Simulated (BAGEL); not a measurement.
**UHF/def2-TZVP (density fitting with qzvpp-jkfit) run of CH4N (methyl amino radical)**

Aim: the vertical doublet–quartet gap of CH4N (methyl amino radical) at UHF/def2-TZVP (density fitting with qzvpp-jkfit), from 2 runs. 

The calculation is run with BAGEL 1.2.2.

### Step 1. The molecule

The species is CH4N (6 atoms), meant as a doublet with charge 0. SMILES: `C[NH]`. The shape is that of a PBE0-D4/def2-TZVP optimisation.

Bond lengths: C1–N2 1.430 Å, C1–H3 1.101 Å, C1–H4 1.091 Å, C1–H5 1.101 Å, N2–H6 1.025 Å. Angles: C1–N2–H6 106.9°, N2–C1–H3 111.4°, N2–C1–H4 110.8°, N2–C1–H5 111.7°, H3–C1–H4 108.5°, H3–C1–H5 105.6°, H4–C1–H5 108.6°.

### Step 2. The energy at UHF/def2-TZVP (density fitting with qzvpp-jkfit)

File input.json:

```json
{ "bagel": [

{
  "title": "molecule",
  "basis": "def2-tzvp.json",
  "df_basis": "qzvpp-jkfit",
  "angstrom": "true",
  "geometry": [
    { "atom": "C", "xyz": [      -0.068100,      -0.273300,      -0.237300 ] },
    { "atom": "N", "xyz": [      -0.284200,       0.423100,       0.992400 ] },
    { "atom": "H", "xyz": [      -0.267300,       0.373500,      -1.106000 ] },
    { "atom": "H", "xyz": [      -0.712900,      -1.151300,      -0.303700 ] },
    { "atom": "H", "xyz": [       0.978900,      -0.597100,      -0.342200 ] },
    { "atom": "H", "xyz": [       0.353600,       1.225100,       0.996700 ] }
  ]
},

{ "title": "uhf", "nopen": 1 },

{ "title": "print", "file": "orbitals.molden", "orbitals": "true" }

]}
```

The basis set def2-TZVP is read from a file made from the Basis Set Exchange's data (not shown).

The run is started by

```sh
BAGEL_NUM_THREADS=1 BAGEL input.json > input.out
```

The log of the run:

```text
* using 1 threads per process

  ===============================================================
  ===============================================================

  *** Geometry ***

  { "atom" : "C", "xyz" : [     -0.128690,     -0.516462,     -0.448432 ] },
  { "atom" : "N", "xyz" : [     -0.537060,      0.799543,      1.875364 ] },
  { "atom" : "H", "xyz" : [     -0.505124,      0.705813,     -2.090037 ] },
  { "atom" : "H", "xyz" : [     -1.347186,     -2.175642,     -0.573910 ] },
  { "atom" : "H", "xyz" : [      1.849853,     -1.128355,     -0.646664 ] },
  { "atom" : "H", "xyz" : [      0.668207,      2.315103,      1.883490 ] },

  Number of auxiliary basis functions:      224

  Since a DF basis is specified, we compute 2- and 3-index integrals:
    o Being stored without compression. Storage requirement is 0.013 GB

  Number of basis functions:       86
  Number of electrons      :       17

    * METHOD: MOLECULE                             0.06

  *** Open-shell HF ***

  === Nuclear Repulsion ===
    36.2693615840

      * DIIS with orbital gradients will be used.

  === UHF iteration (def2-tzvp.json) ===
      0        -94.49721531          0.04155368           0.02
      1        -94.60176329          0.01917401           0.02
      2        -94.62520140          0.00915210           0.03
      3        -94.63107069          0.00208332           0.02
      4        -94.63223614          0.00056271           0.03
      5        -94.63230246          0.00016351           0.03
      6        -94.63232828          0.00002562           0.03
      7        -94.63233272          0.00000934           0.03
      8        -94.63233462          0.00000375           0.03
      9        -94.63233515          0.00000191           0.03
     10        -94.63233530          0.00000053           0.02
     11        -94.63233530          0.00000030           0.02
     12        -94.63233531          0.00000017           0.02
     13        -94.63233531          0.00000011           0.03
     14        -94.63233531          0.00000007           0.03
     15        -94.63233531          0.00000005           0.03
     16        -94.63233531          0.00000003           0.03
     17        -94.63233531          0.00000001           0.03
     18        -94.63233531          0.00000000           0.03
    * SCF iteration converged.

    * S^2 (UHF) is 0.7617

    * Permanent dipole moment:
           (   -0.487337,    -0.154171,     0.581322) a.u.

    * METHOD: UHF                                  0.53

    * METHOD: PRINT                                0.01

  ===============================================================
```

Run time: 0.77 s. Hardware: 1 thread of Arm Neoverse V2, shared host.

### Step 3. The quartet at the same level

Edit input.json of step 2 so:

```diff
@@ -17,5 +17,12 @@
 
-{ "title": "uhf", "nopen": 1 },
+{
+  "title": "uhf",
+  "nopen": 3
+},
 
-{ "title": "print", "file": "orbitals.molden", "orbitals": "true" }
+{
+  "title": "print",
+  "file": "orbitals.molden",
+  "orbitals": "true"
+}
```

The basis set def2-TZVP is read from a file made from the Basis Set Exchange's data (not shown).

The run is started by

```sh
BAGEL_NUM_THREADS=1 BAGEL input.json > input.out
```

The log of the run:

```text
* using 1 threads per process

  ===============================================================
  ===============================================================

  *** Geometry ***

  { "atom" : "C", "xyz" : [     -0.128690,     -0.516462,     -0.448432 ] },
  { "atom" : "N", "xyz" : [     -0.537060,      0.799543,      1.875364 ] },
  { "atom" : "H", "xyz" : [     -0.505124,      0.705813,     -2.090037 ] },
  { "atom" : "H", "xyz" : [     -1.347186,     -2.175642,     -0.573910 ] },
  { "atom" : "H", "xyz" : [      1.849853,     -1.128355,     -0.646664 ] },
  { "atom" : "H", "xyz" : [      0.668207,      2.315103,      1.883490 ] },

  Number of auxiliary basis functions:      224

  Since a DF basis is specified, we compute 2- and 3-index integrals:
    o Being stored without compression. Storage requirement is 0.013 GB

  Number of basis functions:       86
  Number of electrons      :       17

    * METHOD: MOLECULE                             0.06

  *** Open-shell HF ***

  === Nuclear Repulsion ===
    36.2693615840

      * DIIS with orbital gradients will be used.

  === UHF iteration (def2-tzvp.json) ===
      0        -94.24561016          0.02821548           0.02
      1        -94.33793643          0.01186757           0.02
      2        -94.36591472          0.00609794           0.02
      3        -94.37785802          0.00402281           0.03
      4        -94.38993851          0.00182396           0.03
      5        -94.39336331          0.00080950           0.03
      6        -94.39404447          0.00046093           0.03
      7        -94.39426809          0.00019546           0.03
      8        -94.39433079          0.00007736           0.03
      9        -94.39433603          0.00004468           0.02
     10        -94.39433718          0.00002701           0.03
     11        -94.39433771          0.00001363           0.03
     12        -94.39433788          0.00000471           0.03
     13        -94.39433789          0.00000264           0.03
     14        -94.39433789          0.00000116           0.03
     15        -94.39433789          0.00000047           0.03
     16        -94.39433789          0.00000020           0.03
     17        -94.39433789          0.00000012           0.03
     18        -94.39433789          0.00000008           0.03
     19        -94.39433789          0.00000004           0.03
     20        -94.39433789          0.00000002           0.02
     21        -94.39433789          0.00000001           0.02
    * SCF iteration converged.

    * S^2 (UHF) is 3.7678

    * Permanent dipole moment:
           (    0.955930,     1.620361,     0.541246) a.u.

    * METHOD: UHF                                  0.62

    * METHOD: PRINT                                0.01

  ===============================================================
```

It took 0.87 s on 1 thread of Arm Neoverse V2, shared host.

### Step 4. Outcome

Level: UHF/def2-TZVP (density fitting with qzvpp-jkfit).

| quantity | value |
| --- | --- |
| doublet: total energy | -94.63234 Eh |
| doublet: dipole moment | 1.97 D |
| doublet: ⟨S²⟩ | 0.762 |
| quartet: total energy | -94.39434 Eh |
| quartet: dipole moment | 4.98 D |
| quartet: ⟨S²⟩ | 3.768 |
| vertical energy of the quartet above the doublet | 6.476 eV |

What this shows: At this shape the quartet lies 6.48 eV (625 kJ/mol) above the doublet.
